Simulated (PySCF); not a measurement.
**Telling isomers of C$_{4}$H$_{7}$NO apart by NMR**

One computed conformer, no relativistic terms, equivalent nuclei averaged, isolated molecule. B3LYP/pcJ-1 coupling constants (spin–dipole term left out of most H,H and C,H couplings); GFN2-xTB structure; shieldings: GIAO PBE0/pcSseg-1; PySCF 2.14.0 with density-fitted response routines.

Scale: ¹H, ¹³C against TMS (reference shieldings calculated alike). Multiplet labels drop J under 1 Hz and among equivalent protons, and merge close values. Unscaled 3J(H,H) run several per cent high. Where no couplings were computed, multiplicities follow the n + 1 count of equivalent neighbours, and m marks all less simple cases (inequivalent or close neighbours, rings, F or P nearby). Acid and N–H amide carbonyl carbons lie up to 10 ppm further downfield in solution (hydrogen bonding). Shifts are as computed. Against solution values, carbons near 30 ppm lie about +3 ppm off and those near 130 ppm about +5 ppm. Of 1211 compounds with measured shifts, 218 miss one by over three times the rms of a fit or turn the order of signals round; such compounds aren't used in these exercises. OH and NH positions are gas-phase values without hydrogen bonding to other molecules.

(1) Tabulate the signals of `CO[C@@H](C)C#N`, `C=CC(=O)NC` and their relative energies.

(2) What is the quickest way to tell CO[C@@H](C)C#N from C=CC(=O)NC?

Results:

(1) 
| SMILES | carbon types | δC | δH | E rel. (kcal/mol) |
| --- | --- | --- | --- | --- |
| CO[C@@H](C)C#N | 1×C 1×CH 2×CH3 | 122.9, 67.5, 59.7, 23.3 | 3.89 (q, 1H), 3.68 (s, 3H), 1.57 (d, 3H) | 19.8 |
| C=CC(=O)NC | 1×C 1×CH 1×CH2 1×CH3 | 165.1, 137.1, 137.0, 26.4 | 6.93 (m, 1H), 6.01 (m, 1H), 5.86 (m, 1H), 4.45 (br, 1H), 3.23 (d, 3H) | 0.0 |

Energies are electronic energies at PBE0/pcSseg-1 on these geometries, without zero-point or thermal terms, each for the one conformer computed, which needn't be the lowest.

(2) Both give the same number of carbon signals, but DEPT or the intensities differ. The first has an sp3 CH bonded to O, α to a nitrile at 67.5 ppm, the second a β carbon of a C=C–C=O unit (CH2) at 137.1 ppm. Their most deshielded carbons lie at 122.9 and 165.1 ppm. In the proton spectra the most deshielded non-exchanging signals are 3.89 (q, 1H) and 6.93 (m, 1H).

Wall times with 13 atoms in the input: PBE0/pcSseg-1 NMR shielding (2 runs), 9.7 to 12 s each; B3LYP/pcJ-1 indirect spin-spin coupling, 23 s. They ran on one thread of Arm Neoverse V1 (where recorded). Each time covers all that its run computed. Some hosts were shared with other jobs, which can slow a run.
